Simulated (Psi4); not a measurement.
**UM06-L/aug-cc-pVDZ run of C3H3O (SMILES O=C1[CH]C1)**

Aim: the vertical electron affinity of C3H3O at UM06-L/aug-cc-pVDZ, from 2 runs. 

The calculation is run with Psi4 1.11.

1 further run of the same task is left out (set aside as unsound or not needed).

**1. Starting point**

C3H3O: 7 atoms, total charge 0, spin state doublet. SMILES: `O=C1[CH]C1`. The shape is that of a GFN2-xTB optimisation.

Bond lengths: O1–C2 1.188 Å, C2–C3 1.346 Å, C2–C4 1.620 Å, C3–C4 1.466 Å, C3–H5 1.067 Å, C4–H6 1.082 Å, C4–H7 1.084 Å. Some angles: O1–C2–C3 163.3°, O1–C2–C4 137.9°, C3–C2–C4 58.4°, C2–C3–C4 70.2°, C2–C4–C3 51.4°, C2–C3–H5 136.5°, C4–C3–H5 132.0°, C2–C4–H6 107.4°, C2–C4–H7 128.1°, C3–C4–H6 121.1°.

**2. The energy at UM06-L/aug-cc-pVDZ**

The input, c3h3o.inp:

```
memory 1600 MB

molecule {
  0 2
  O     -2.19735464    -3.12024019     0.94425835
  C     -0.59399761    -1.63215645     0.43578974
  C      1.65744099    -0.50136324     0.08562349
  C     -0.37284296     1.37301831    -0.10947183
  H      3.30157831    -0.83178185    -1.03381247
  H     -1.07574549     2.34624616     1.54513457
  H     -0.71905969     2.36627726    -1.86750295
  units bohr
  symmetry c1
}

set {
  basis                aug-cc-pVDZ
  reference            uks
  puream               true
  e_convergence        1e-09
  d_convergence        1e-08
  scf_type             pk
  dft_radial_points    99
  dft_spherical_points 590
  maxiter              200
}

E, wfn = energy('m06-l', return_wfn=True)
oeprop(wfn, 'WIBERG_LOWDIN_INDICES', 'LOWDIN_CHARGES', 'MULLIKEN_CHARGES', title='M06-L')
```

Started as:

```
$ psi4 -n 1 c3h3o.inp c3h3o.out
```

c3h3o.out:

```text
[...]
  Running in c1 symmetry.
[...]
  Nuclear repulsion =  101.910358052800035
[...]
  Multiplicity = 2
[...]
  Nalpha       = 15
  Nbeta        = 14
[...]
    Number of basis functions: 119
[...]
   @UKS iter   1:  -190.90652176541931   -1.67782e-01   6.41658e-03 DIIS/ADIIS
[...]
   @UKS iter  16:  -191.22614192539046   -1.10845e-12   3.43827e-09 DIIS
[...]
   @S^2 Observed:                7.569173517E-01
[...]
    Orbital Energies [Eh]
    ---------------------
    Alpha Occupied:
       1A    -19.016862     2A    -10.170982     3A    -10.102518
       4A    -10.099225     5A     -1.063505     6A     -0.860313
       7A     -0.606162     8A     -0.533092     9A     -0.463744
      10A     -0.446664    11A     -0.412127    12A     -0.376125
      13A     -0.347767    14A     -0.250733    15A     -0.198653
    Alpha Virtual:
      16A     -0.023637    17A     -0.011141    18A      0.003952
      19A      0.015697    20A      0.022686    21A      0.052598
      22A      0.060559    23A      0.065826    24A      0.068364
      25A      0.078790    26A      0.094420    27A      0.107418
[...]
  @UKS Final Energy:  -191.22614192539046
   => Energetics <=
    Nuclear Repulsion Energy =            101.9103580528000350
    One-Electron Energy =                -459.8489587831114704
    Two-Electron Energy =                 192.6455533516167407
    DFT Exchange-Correlation Energy =     -25.9330945466957381
    Empirical Dispersion Energy =           0.0000000000000000
    VV10 Nonlocal Energy =                  0.0000000000000000
    Total Energy =                       -191.2261419253904648
[...]
 Multipole Moments:
 ------------------------------------------------------------------------------------
     Multipole            Electronic (a.u.)      Nuclear  (a.u.)        Total (a.u.)
 ------------------------------------------------------------------------------------
 L = 1.  Multiply by 2.5417464519 to convert [e a0] to [Debye]
 Dipole X            :         -0.8886915            1.4285489            0.5398574
 Dipole Y            :         -2.6883212            3.4108901            0.7225689
 Dipole Z            :          0.7694005           -1.1765413           -0.4071408
 Magnitude           :                                                    0.9896037
[...]
  Mulliken Charges: (a.u.)
   Center  Symbol    Alpha    Beta     Spin     Total
       1     O     4.29551  4.02863  0.26688 -0.32414
       2     C     3.01886  3.02299 -0.00413 -0.04185
       3     C     2.92816  2.45095  0.47721  0.62090
       4     C     2.88580  2.56632  0.31948  0.54787
       5     H     0.63004  0.67079 -0.04075 -0.30083
       6     H     0.59776  0.59035  0.00742 -0.18811
       7     H     0.64386  0.66998 -0.02612 -0.31384
   Total alpha = 15.00000, Total beta = 14.00000, Total charge = -0.00000
  Lowdin Charges: (a.u.)
[...]
```

Run time: 72 s. Hardware: 1 thread of Intel Xeon 6975P-C (Granite Rapids), shared host; peak memory 0.74 GiB.

**3. The singlet anion: energy and forces at M06-L/aug-cc-pVDZ**

The input, input.dat:

```
memory 1600 MB

molecule {
  -1 1
  O
  C 1 1.188434
  C 2 1.346055 1 163.2631
  C 3 1.465871 2 70.23125 1 -167.8458
  H 3 1.066985 2 136.49517 1 61.26145
  H 4 1.081772 3 121.14109 5 -136.54676
  H 4 1.084116 6 113.93117 2 147.69232
  symmetry c1
}

set basis aug-cc-pVDZ
set reference rks
set puream true
set e_convergence 1e-09
set d_convergence 1e-08
set scf_type pk
set dft_radial_points 99
set dft_spherical_points 590

result, w = gradient("m06-l", return_wfn=True)
oeprop(w, "MAYER_INDICES", "DIPOLE", "QUADRUPOLE", title="M06-L")
```

Started as:

```
$ psi4 -n 1 input.dat output.dat
```

output.dat (excerpt; [...] marks lines left out):

```text
[...]
  Running in c1 symmetry.
[...]
  Nuclear repulsion =  101.910364418062798
[...]
  Multiplicity = 1
[...]
  Nalpha       = 15
  Nbeta        = 15
[...]
    Number of basis functions: 119
[...]
   @RKS iter   1:  -190.67856514503839    6.01747e-02   8.54154e-03 DIIS/ADIIS
[...]
   @RKS iter  16:  -191.26792298885022   -2.30216e-12   6.11042e-09 DIIS
[...]
  @RKS Final Energy:  -191.26792298885022
   => Energetics <=
    Nuclear Repulsion Energy =            101.9103644180627981
    One-Electron Energy =                -467.2903348727860475
    Two-Electron Energy =                 200.3325536644834699
    DFT Exchange-Correlation Energy =     -26.2205061986104084
    Empirical Dispersion Energy =           0.0000000000000000
    VV10 Nonlocal Energy =                  0.0000000000000000
    Total Energy =                       -191.2679229888502164
[...]
  -Total Gradient:
     Atom            X                  Y                   Z
    ------   -----------------  -----------------  -----------------
       1       -0.005412945492     0.005150789818     0.081311078637
       2       -0.005585807761    -0.015728221858    -0.091027948151
       3        0.002165513406     0.023302907015     0.016183490896
       4        0.007360285434    -0.006680999977     0.017611506254
       5       -0.004042944465     0.013873160810    -0.014036008518
       6        0.018315250204    -0.006247418129    -0.016130693742
       7       -0.012790741474    -0.013689417834     0.006059144760
[...]
 Multipole Moments:
 ------------------------------------------------------------------------------------
     Multipole            Electronic (a.u.)      Nuclear  (a.u.)        Total (a.u.)
 ------------------------------------------------------------------------------------
 L = 1.  Multiply by 2.5417464519 to convert [e a0] to [Debye]
 Dipole X            :          0.4015556           -0.0632642            0.3382913
 Dipole Y            :         -1.4663705            1.5743978            0.1080273
 Dipole Z            :         -3.4185168            3.5463274            0.1278106
 Magnitude           :                                                    0.3774208
 L = 2.  Multiply by 1.3450342976 to convert [e a0^2] to [Debye ang]
 Quadrupole XX       :        -30.0325720            9.3890719          -20.6435000
 Quadrupole XY       :         11.2311057          -11.2532782           -0.0221725
[...]
```

Wall time 59 s (1 thread of Intel Xeon 6975P-C (Granite Rapids), shared host); peak memory 0.76 GiB.

**4. What came out**

Level: UM06-L/aug-cc-pVDZ.

```
                                                            quantity          value
                                         doublet C3H3O: total energy  -191.22614 Eh
                                        doublet C3H3O: dipole moment         2.52 D
                   doublet C3H3O: HOMO energy (highest over α and β)       -5.41 eV
                    doublet C3H3O: LUMO energy (lowest over α and β)       -4.28 eV
                                                 doublet C3H3O: ⟨S²⟩          0.757
                                         singlet anion: total energy  -191.26792 Eh
                                          singlet anion: HOMO energy        1.90 eV
                                          singlet anion: LUMO energy        3.25 eV
singlet anion: HOMO–LUMO gap (to an unbound level, set by the basis)        1.36 eV
                             singlet anion: largest force on an atom     4.759 eV/Å
                   vertical electron affinity (to the singlet anion)       1.137 eV
```

What this shows: At fixed nuclei the extra electron is bound by 1.14 eV (26 kcal/mol). Mulliken charges (doublet C3H3O) run from -0.32 on O1 to +0.62 on C3; in a basis this large or diffuse they mean little. The HOMO (singlet anion) lies at positive energy, 1.90 eV, as semi-local functionals often give for anions; only total energies tell whether the electron is bound.
